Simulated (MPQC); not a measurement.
**CH5Al (AlH2Me): PBE0/MINI (Huzinaga)**

What is the energy change on altering one bond length of CH5Al (AlH2Me) at PBE0/MINI (Huzinaga)? 

Program for the calculation: MPQC 2.3.1.

**1. Starting point**

The species is CH5Al (7 atoms), typed as a singlet with charge 0. As SMILES, `[H][Al]([H])[CH3]`. Geometry: a GFN2-xTB relaxation, a rough one for these elements and not checked as a minimum.

Bond lengths: Al1–C4 1.985 Å, Al1–H2 1.551 Å, Al1–H3 1.551 Å, C4–H5 1.097 Å, C4–H6 1.098 Å, C4–H7 1.098 Å. Angles: Al1–C4–H5 113.2°, Al1–C4–H6 112.2°, Al1–C4–H7 112.2°, H2–Al1–C4 123.8°, H3–Al1–C4 123.7°, H5–C4–H6 106.1°, H5–C4–H7 105.9°, H6–C4–H7 106.7°, H2–Al1–H3 112.5°.

**2. Energy and gradient at PBE0/MINI (Huzinaga)**

Input file input.in:

```
molecule<Molecule>: (
   symmetry = auto
   unit = angstrom
   { atoms geometry } = {
      Al [ 0.532240     0.925980    -0.002840 ]
      H  [ 2.079610     1.030730     0.039470 ]
      H  [ -0.157080     2.315610    -0.032820 ]
      C  [ -0.456800    -0.794540    -0.002750 ]
      H  [ -0.578610    -1.223840    -1.005100 ]
      H  [ -1.469240    -0.690290     0.408830 ]
      H  [ 0.049890    -1.563640     0.595200 ]
   }
)
basis<GaussianBasisSet>: (
   name = "MINI (Huzinaga)"
   molecule = $:molecule
   puream = no
)
mpqc: (
   checkpoint = no
   savestate = no
   restart = no
   do_energy = yes
   do_gradient = yes
   optimize = no
   mole<CLKS>: (
      molecule = $:molecule
      basis = $:basis
      total_charge = 0
      memory = 1000000000
      print_evals = yes
      print_npa = yes
      maxiter = 80
      functional<SumDenFunctional>: (
         a0 = 0.25
         coefs = [ 0.75 1 ]
         funcs: [ <PBEXFunctional>: () <PBECFunctional>: () ]
      )
      integrator<RadialAngularIntegrator>: ( grid = medium )
      guess_wavefunction<CLHF>: (
         molecule = $:molecule
         total_charge = 0
         memory = 1000000000
         value_accuracy = 1e-3
         basis<GaussianBasisSet>: (
            name = "STO-3G"
            molecule = $:molecule
         )
      )
   )
)
```

On the command line:

```
$ mpqc input.in > input.out
```

Log:

```text
MPQC: Massively Parallel Quantum Chemistry
                                   Version 2.3.1

  Using IntegralV3 by default for molecular integrals evaluation

  Molecule: setting point group to c1

      CLSCF::init: total charge = 0

      docc = [ 12 ]
      nbasis = 19

  CLSCF::init: total charge = 0

  docc = [ 12 ]
  nbasis = 19

  Molecular formula CH5Al

  MPQC options:
    matrixkit     = <ReplSCMatrixKit>
    restart       = no
    checkpoint    = no
    savestate     = no
    do_energy     = yes
    do_gradient   = yes
    optimize      = no
    write_pdb     = no
    print_mole    = yes
    print_timings = yes

  SCF::compute: energy accuracy = 1.0000000e-08

  nuclear repulsion energy =   50.2673595054

  integral intermediate storage = 90563 bytes
  integral cache = 999906397 bytes
  Projecting guess wavefunction into the present basis set

      SCF::compute: energy accuracy = 1.0000000e-03

      nuclear repulsion energy =   50.2673595054

      integral intermediate storage = 58803 bytes
      integral cache = 999938157 bytes
      Starting from core Hamiltonian guess

[... 5 lines left out ...]
      iter     1 energy = -278.7965750619 delta = 4.28637e-01
[... 2 lines left out ...]
      iter     4 energy = -279.3206784390 delta = 4.84274e-03
[... 17 lines left out ...]
  Integrated electron density error = 0.000267980556
[... 2 lines left out ...]
  iter     2 energy = -281.6234520421 delta = 5.60691e-02
[... 2 lines left out ...]
  Integrated electron density error = 0.000027890386
[... 1 line left out ...]
  Integrated electron density error = 0.000028038518
  iter     5 energy = -281.6254866137 delta = 8.25064e-04
  Integrated electron density error = 0.000028043855
[... 1 line left out ...]
  Integrated electron density error = 0.000028044562
[... 1 line left out ...]
  Integrated electron density error = 0.000028044611
  iter     8 energy = -281.6254876957 delta = 1.30196e-07
  Integrated electron density error = 0.000028044611
[... 12 lines left out ...]
  total scf energy = -281.6254876957
[... 3 lines left out ...]
  Integrated electron density error = 0.000028039086
[... 10 lines left out ...]
  Gradient of the MolecularEnergy:
[... 63 lines left out ...]
    SCF Parameters:
      maxiter = 80
      density_reset_frequency = 10
      level_shift = 0.000000

    CLSCF Parameters:
      charge = 0.0000000000
      ndocc = 12
      docc = [ 12 ]

    Functional:
      Sum of Functionals:
        +0.2500000000000000 Hartree-Fock Exchange
        +0.7500000000000000
          Object of type PBEXFunctional
        +1.0000000000000000
          Object of type PBECFunctional
    Integrator:
      RadialAngularIntegrator:
        Pruned medium grid employed
                               CPU Wall
mpqc:                         5.55 5.77
  NAO:                        0.00 0.00
  calc:                       5.53 5.74
    compute gradient:         2.29 2.39
      nuc rep:                0.00 0.00
      one electron gradient:  0.01 0.02
      overlap gradient:       0.00 0.00
      two electron gradient:  2.27 2.37
        grad:                 2.27 2.37
          integrate:          2.03 2.10
          two-body:           0.14 0.16
[... 7 lines of this table left out ...]
        accum:                0.00 0.00
        init pmax:            0.00 0.00
        integrate:            2.92 3.04
        local data:           0.00 0.00
        setup:                0.00 0.00
        sum:                  0.00 0.00
        symm:                 0.00 0.00
[... 6 lines of this table left out ...]
          ao_gmat:            0.04 0.04
          init pmax:          0.00 0.00
          local data:         0.00 0.00
          setup:              0.00 0.00
          sum:                0.00 0.00
          symm:               0.00 0.00
  input:                      0.02 0.02
```

It took 6.3 s on 1 thread of Intel Xeon at 2.50GHz (Skylake/Cascade Lake), shared host; peak memory 0.28 GiB.

**3. The distorted shape**

Input file run.in:

```
% emacs should use -*- KeyVal -*- mode
molecule<Molecule>: (
   symmetry = auto
   unit = angstrom
   { atoms geometry } = {
      Al [ 0.566720       0.856470      -0.001340 ]
      H  [ 2.114090       0.961220       0.040970 ]
      H  [ -0.157080       2.315610      -0.032820 ]
      C  [ -0.422320      -0.864050      -0.001250 ]
      H  [ -0.544130      -1.293350      -1.003600 ]
      H  [ -1.434760      -0.759800       0.410330 ]
      H  [ 0.084370      -1.633150       0.596700 ]
   }
)
basis<GaussianBasisSet>: (
   name = "MINI (Huzinaga)"
   molecule = $:molecule
   puream = no
)
mpqc: (
   checkpoint = no
   savestate = no
   restart = no
   do_energy = yes
   do_gradient = yes
   optimize = no
   mole<CLKS>: (
      molecule = $:molecule
      basis = $:basis
      total_charge = 0
      memory = 1000000000
      print_evals = yes
      print_npa = yes
      maxiter = 80
      functional<SumDenFunctional>: (
         a0 = 0.25
         coefs = [ 0.75 1 ]
         funcs: [ <PBEXFunctional>: () <PBECFunctional>: () ]
      )
      integrator<RadialAngularIntegrator>: ( grid = medium )
      guess_wavefunction<CLHF>: (
         molecule = $:molecule
         total_charge = 0
         memory = 1000000000
         value_accuracy = 1e-3
         basis<GaussianBasisSet>: (
            name = "STO-3G"
            molecule = $:molecule
         )
      )
   )
)
```

On the command line:

```
$ mpqc -o run.out run.in
```

Log (excerpt; [...] marks lines left out):

```text
MPQC: Massively Parallel Quantum Chemistry
[...]
      CLSCF::init: total charge = 0
[...]
      nbasis = 19
[...]
      iter     3 energy = -279.3128339940 delta = 1.93972e-02
[...]
  Integrated electron density error = -0.000020602810
[... 2 lines left out ...]
[...]
  Integrated electron density error = 0.000028312001
[... 1 line left out ...]
[...]
  Integrated electron density error = 0.000028319155
[... 1 line left out ...]
  Integrated electron density error = 0.000028319165
  iter     9 energy = -281.6297161354 delta = 1.37703e-07
  Integrated electron density error = 0.000028319164
[... 12 lines left out ...]
  total scf energy = -281.6297161354
[...]
  Integrated electron density error = 0.000028314056
[... 10 lines left out ...]
  Gradient of the MolecularEnergy:
[... 63 lines left out ...]
    SCF Parameters:
      maxiter = 80
      density_reset_frequency = 10
      level_shift = 0.000000
    CLSCF Parameters:
      charge = 0.0000000000
      ndocc = 12
      docc = [ 12 ]
[...]
```

It took 6.9 s on 1 thread of Intel Xeon at 2.50GHz (Skylake/Cascade Lake), shared host; peak memory 0.28 GiB.

**4. Summary of results**

At PBE0/MINI (Huzinaga):

| quantity | value |
| --- | --- |
| first shape: total energy | -281.62549 Eh |
| first shape: HOMO energy | -9.40 eV |
| first shape: LUMO energy | -2.72 eV |
| first shape: HOMO–LUMO gap | 6.69 eV |
| first shape: largest force on an atom | 3.614 eV/Å |
| distorted shape: total energy | -281.62972 Eh |
| distorted shape: HOMO energy | -9.30 eV |
| distorted shape: LUMO energy | -2.71 eV |
| distorted shape: HOMO–LUMO gap | 6.59 eV |
| distorted shape: largest force on an atom | 3.611 eV/Å |
| energy change with the Al1–H3 bond stretched from 1.551 to 1.629 Å | -0.115 eV |

With the Al1–H3 bond stretched from 1.551 to 1.629 Å the energy falls by 0.12 eV (11.1 kJ/mol). The first shape isn't relaxed at this level, so the change isn't measured from a minimum. The largest force (first shape) is 3.61 eV/Å: the shape isn't a stationary point for this species at this level.
